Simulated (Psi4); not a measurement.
# U-r2SCAN/def2-TZVP run of BNH2F (SMILES N[B]F)

Aim: the vertical ionisation energy of BNH2F at U-r2SCAN/def2-TZVP, from 2 runs. 

Program for the calculation: Psi4 1.11.

1 further run of the same task is left out (set aside as unsound or not needed).

### 1 The system as given

BNH2F has 5 atoms, charge 0, and is taken as a doublet. As SMILES, `N[B]F`. The shape is that of a PBE0-D4/def2-TZVP optimisation. This is one conformer, not always the lowest.

Bond lengths: N1–B2 1.384 Å, B2–F3 1.324 Å, N1–H4 1.003 Å, N1–H5 1.010 Å. Angles: N1–B2–F3 122.6°, B2–N1–H4 122.5°, B2–N1–H5 122.8°, H4–N1–H5 114.7°.

### 2 The energy at U-r2SCAN/def2-TZVP

bfh2n.py reads:

```python
import psi4

psi4.set_memory('1600 MB')
psi4.set_num_threads(1)
psi4.set_output_file('psi4.out', False)

molecule = psi4.geometry("""
0 2
N     -0.315200     0.284600    -0.298300
B      0.256800    -0.904700     0.119300
F      1.186500    -0.957100     1.060600
H     -1.019600     0.322000    -1.012000
H     -0.058500     1.181700     0.088900
symmetry c1
no_reorient
no_com
""")

psi4.set_options({
    'basis': 'def2-TZVP',
    'reference': 'uks',
    'puream': True,
    'e_convergence': 1e-09,
    'd_convergence': 1e-08,
    'scf_type': 'pk',
    'dft_radial_points': 99,
    'dft_spherical_points': 590,
    'maxiter': 200,
})

e, wfn = psi4.energy('r2scan', return_wfn=True)
psi4.oeprop(wfn, 'WIBERG_LOWDIN_INDICES', 'QUADRUPOLE', 'MAYER_INDICES', title='R2SCAN')
print(f'total energy {e:.8f} hartree = {e * 27.211386:.5f} eV')
for k, v in sorted(psi4.core.scalar_variables().items()):
    print(f'{k:45s} {v:18.10f}')
```

On the command line:

```console
python bfh2n.py
```

psi4.out:

```text
[...]
  Running in c1 symmetry.
[...]
  Nuclear repulsion =   58.822788592119622
[...]
  Multiplicity = 2
[...]
  Nalpha       = 12
  Nbeta        = 11
[...]
    Number of basis functions: 105
[...]
   @UKS iter   1:  -180.34457051799484   -2.30664e-01   8.71335e-03 DIIS/ADIIS
[...]
   @UKS iter  13:  -180.66639756362034   -1.53477e-12   2.30001e-09 DIIS
[...]
   @S^2 Observed:                7.542411427E-01
[...]
    Orbital Energies [Eh]
    ---------------------
    Alpha Occupied:
       1A    -24.490573     2A    -14.171093     3A     -6.687684
       4A     -1.169840     5A     -0.851764     6A     -0.522534
       7A     -0.495850     8A     -0.466795     9A     -0.415066
      10A     -0.396681    11A     -0.279808    12A     -0.185444
    Alpha Virtual:
      13A     -0.003085    14A      0.038893    15A      0.080092
      16A      0.091904    17A      0.147347    18A      0.152788
      19A      0.155072    20A      0.265913    21A      0.309456
      22A      0.359388    23A      0.388682    24A      0.427894
      25A      0.428580    26A      0.472999    27A      0.493365
[...]
  @UKS Final Energy:  -180.66639756362034
   => Energetics <=
    Nuclear Repulsion Energy =             58.8227885921196219
    One-Electron Energy =                -364.5836798857511667
    Two-Electron Energy =                 147.2446124738423521
    DFT Exchange-Correlation Energy =     -22.1501187438311682
    Empirical Dispersion Energy =           0.0000000000000000
    VV10 Nonlocal Energy =                  0.0000000000000000
    Total Energy =                       -180.6663975636203361
[...]
 Multipole Moments:
 ------------------------------------------------------------------------------------
     Multipole            Electronic (a.u.)      Nuclear  (a.u.)        Total (a.u.)
 ------------------------------------------------------------------------------------
 L = 1.  Multiply by 2.5417464519 to convert [e a0] to [Debye]
 Dipole X            :        -16.8671733           16.3990433           -0.4681300
 Dipole Y            :         19.0078481          -18.2197944            0.7880537
 Dipole Z            :        -13.8427751           13.4750701           -0.3677050
 Magnitude           :                                                    0.9876139
 L = 2.  Multiply by 1.3450342976 to convert [e a0^2] to [Debye ang]
 Quadrupole XX       :        -65.8418071           52.6311932          -13.2106139
 Quadrupole XY       :         44.5720809          -44.3076628            0.2644181
[...]
```

On the terminal:

```text
total energy -180.66639756 hartree = -4916.18308 eV
CURRENT ENERGY                                   -180.6663975636
CURRENT REFERENCE ENERGY                         -180.6663975636
DD SOLVATION ENERGY                                 0.0000000000
DFT FUNCTIONAL TOTAL ENERGY                      -180.6663975636
DFT TOTAL ENERGY                                 -180.6663975636
DFT VV10 ENERGY                                     0.0000000000
DFT XC ENERGY                                     -22.1501187438
GRID ELECTRONS ALPHA                               12.0000000994
GRID ELECTRONS BETA                                11.0000000942
GRID ELECTRONS TOTAL                               23.0000001937
NUCLEAR REPULSION ENERGY                           58.8227885921
ONE-ELECTRON ENERGY                              -364.5836798858
PCM POLARIZATION ENERGY                             0.0000000000
PE ENERGY                                           0.0000000000
SCF ITERATION ENERGY                             -180.6663975636
SCF ITERATIONS                                     13.0000000000
SCF TOTAL ENERGY                                 -180.6663975636
TWO-ELECTRON ENERGY                               147.2446124738
XC GRID RADIAL POINTS                              99.0000000000
XC GRID SPHERICAL POINTS                          590.0000000000
XC GRID TOTAL POINTS                           281671.0000000000
```

It took 62 s on 1 thread of Intel Xeon Platinum 8259CL at 2.50GHz (Skylake/Cascade Lake), shared host; peak memory 0.66 GiB.

### 3 The singlet cation: energy and forces at r2SCAN/def2-TZVP

bfh2n.json reads:

```json
{
  "schema_name": "qcschema_input",
  "schema_version": 1,
  "molecule": {
    "schema_name": "qcschema_molecule",
    "schema_version": 2,
    "symbols": ["N", "B", "F", "H", "H"],
    "geometry": [-0.59564167, 0.53781606, -0.5637053, 0.48528167, -1.70963522, 0.22544433, 2.24216005, -1.80865687, 2.00424353, -1.92676476, 0.60849181, -1.91240284, -0.11054898, 2.23308936, 0.16799665],
    "molecular_charge": 1,
    "molecular_multiplicity": 1,
    "fix_symmetry": "c1",
    "fix_com": true,
    "fix_orientation": true
  },
  "driver": "gradient",
  "model": {
    "method": "r2scan",
    "basis": "def2-TZVP"
  },
  "keywords": {
    "reference": "rks",
    "puream": true,
    "e_convergence": 1e-09,
    "d_convergence": 1e-08,
    "scf_type": "pk",
    "dft_radial_points": 99,
    "dft_spherical_points": 590,
    "scf_properties": ["MULLIKEN_CHARGES", "LOWDIN_CHARGES", "MAYER_INDICES"]
  }
}
```

On the command line:

```console
psi4 --qcschema bfh2n.json -n 1 --memory 1600MB
```

stdout (excerpt; [...] marks lines left out):

```text
[...]
  Running in c1 symmetry.
[...]
  Nuclear repulsion =   58.822788623799909
[...]
  Multiplicity = 1
[...]
  Nalpha       = 11
  Nbeta        = 11
[...]
    Number of basis functions: 105
[...]
   @RKS iter   1:  -180.05377083418369    6.01356e-02   8.25387e-03 DIIS/ADIIS
[...]
   @RKS iter  12:  -180.34010155316520   -2.50111e-12   9.86945e-10 DIIS
[...]
  @RKS Final Energy:  -180.34010155316520
   => Energetics <=
    Nuclear Repulsion Energy =             58.8227886237999087
    One-Electron Energy =                -357.7580097702280000
    Two-Electron Energy =                 140.3903858881749613
    DFT Exchange-Correlation Energy =     -21.7952662949120572
    Empirical Dispersion Energy =           0.0000000000000000
    VV10 Nonlocal Energy =                  0.0000000000000000
    Total Energy =                       -180.3401015531651979
[...]
 Multipole Moments:
 ------------------------------------------------------------------------------------
     Multipole            Electronic (a.u.)      Nuclear  (a.u.)        Total (a.u.)
 ------------------------------------------------------------------------------------
 L = 1.  Multiply by 2.5417464519 to convert [e a0] to [Debye]
 Dipole X            :        -16.6203337           16.3990434           -0.2212903
 Dipole Y            :         17.3338289          -18.2197943           -0.8859655
 Dipole Z            :        -13.8556948           13.4750701           -0.3806246
 Magnitude           :                                                    0.9893328
[...]
  Mulliken Charges: (a.u.)
   Center  Symbol    Alpha    Beta     Spin     Total
       1     N     3.65049  3.65049  0.00000 -0.30097
       2     B     2.15257  2.15257  0.00000  0.69487
       3     F     4.52708  4.52708  0.00000 -0.05416
[...]
  -Total Gradient:
     Atom            X                  Y                   Z
    ------   -----------------  -----------------  -----------------
       1        0.010979523437     0.070048998073     0.020989122561
       2       -0.051634735042    -0.103520182703    -0.067138146321
       3        0.040669870411     0.040027157259     0.047083726293
       4        0.007408058661    -0.005228573504     0.006826285782
       5       -0.007547249921    -0.001369842680    -0.007893956056
[...]
```

The result, in JSON:

```text
{
 "driver": "gradient",
 "model": {
  "method": "r2scan",
  "basis": "def2-TZVP"
 },
 "success": true,
 "return_result": [0.010979523437488915, 0.07004899807312957, 0.020989122561360263, -0.051634735042000834, -0.1035201827028312, -0.0671381463207883, 0.040669870411072395, 0.040027157259284296, 0.047083726292928396, 0.007408058660575395, -0.005228573503706977, 0.006826285782487257, -0.007547249920808255, -0.001369842680043809, -0.007893956055590415],
 "properties": {
  "calcinfo_nbasis": 105,
  "calcinfo_nmo": 105,
  "calcinfo_nalpha": 11,
  "calcinfo_nbeta": 11,
  "calcinfo_natom": 5,
  "nuclear_repulsion_energy": 58.82278862379991,
  "return_energy": -180.3401015531652,
  "return_gradient": [0.010979523437488915, 0.07004899807312957, 0.020989122561360263, -0.051634735042000834, -0.1035201827028312, -0.0671381463207883, 0.040669870411072395, 0.040027157259284296, 0.047083726292928396, 0.007408058660575395, -0.005228573503706977, 0.006826285782487257, -0.007547249920808255, -0.001369842680043809, -0.007893956055590415],
  "scf_one_electron_energy": -357.758009770228,
  "scf_two_electron_energy": 140.39038588817496,
  "scf_xc_energy": -21.795266294912057,
  "scf_dipole_moment": [-0.2212903228324805, -0.885965486828276, -0.38062464074208613],
  "scf_total_energy": -180.3401015531652,
  "scf_total_gradient": [0.010979523437488915, 0.07004899807312957, 0.020989122561360263, -0.051634735042000834, -0.1035201827028312, -0.0671381463207883, 0.040669870411072395, 0.040027157259284296, 0.047083726292928396, 0.007408058660575395, -0.005228573503706977, 0.006826285782487257, -0.007547249920808255, -0.001369842680043809, -0.007893956055590415],
  "scf_iterations": 12
 }
}
```

Wall time 49 s (1 thread of Intel Xeon Platinum 8259CL at 2.50GHz (Skylake/Cascade Lake), shared host); peak memory 0.66 GiB.

### 4 What came out

Level: U-r2SCAN/def2-TZVP.

```
                                          quantity          value
                       doublet BNH2F: total energy  -180.66640 Eh
                      doublet BNH2F: dipole moment         2.51 D
 doublet BNH2F: HOMO energy (highest over α and β)       -5.05 eV
  doublet BNH2F: LUMO energy (lowest over α and β)       -1.56 eV
                               doublet BNH2F: ⟨S²⟩          0.754
                      singlet cation: total energy  -180.34010 Eh
                       singlet cation: HOMO energy      -15.07 eV
                       singlet cation: LUMO energy      -11.92 eV
                     singlet cation: HOMO–LUMO gap        3.15 eV
          singlet cation: largest force on an atom     6.878 eV/Å
vertical ionisation energy (to the singlet cation)       8.879 eV
```

**Reading.** The vertical ionisation energy comes to 8.88 eV (857 kJ/mol). Only the singlet of the ionised species was computed; a triplet could lie lower. Mulliken charges (singlet cation) run from -0.30 on N1 to +0.69 on B2; they depend strongly on the basis.
